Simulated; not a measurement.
H2O, charge -1, doublet, at the geometry of the source list (a state made from the parent by changing its charge; the spin is typed, not shown lowest) (a gas-phase anion, which may not be bound at this level); the program with SC-NEVPT2/def2-SVP, CASSCF(3,4).

Input for the program:
Input:
```yaml
crystal:
  periodic: [false, false, false]
  atoms:
    - {symbol: O, position_ang: [0.01480000, 0.37950000, 0.02020000]}
    - {symbol: H, position_ang: [-0.77760000, -0.16020000, 0.00090000]}
    - {symbol: H, position_ang: [0.76280000, -0.21930000, -0.02110000]}
basis:
  gaussian:
    orbitals: def2-SVP
total_charge: -1
correlation: {method: sc_nevpt2, electrons: all, active_space: {window: {electrons: 3, orbitals: 4}}}
magnetization: {spin_polarized: false, initial_magnetization: 1}
```

Question: Write the output that the program gives for this input, abridged.

Answer: 
```
Functional definition: HF
235 factors; integrals over basis functions are off by at most 1.5e-3 eV
mean field evaluation 1: about -2061.5042 eV, gradient 1.9e1 eV
mean field evaluation 2: about -2061.5103 eV, gradient 1.9e1 eV
mean field evaluation 4: about -2062.3361 eV, gradient 1.5e0 eV
mean field evaluation 8: about -2062.3444 eV, gradient 3.5e-4 eV
mean field evaluation 16: about -2062.1527 eV, gradient 3.1e0 eV
a density is far from that of the atoms, so the factors are made again for it
252 factors; integrals over basis functions are off by at most 1.0e-3 eV
mean field evaluation 32: about -2062.3445 eV, gradient 6.1e-7 eV
mean field -2062.34446860 eV, -75.7897613138 hartree, gradient 1.8e-6 eV, S^2 0.750000; 3 other end points of the search recorded, 0 dependent functions left out
reference -2062.34446860 eV, -75.7897613138 hartree; 6, 5 occupied and 18, 19 virtual orbitals, 252 factors
state -2063.00146912 eV, -75.8139056376 hartree
state -2063.00146912 eV, -75.8139056376 hartree; corrected -2068.26312586 eV, -76.0072679564 hartree
state -2063.00145326 eV, -75.8139050546 hartree
state -2063.00145326 eV, -75.8139050546 hartree; corrected -2068.26307882 eV, -76.0072662275 hartree
state -2063.00146912 eV, -75.8139056376 hartree; corrected -2068.26312586 eV, -76.0072679564 hartree
the orbitals are reached from a further start. From the first start the search ends at -2063.00145146 eV, -75.8139049885 hartree
Total energy: -2068.26312586 eV, -76.0072679564 hartree
```
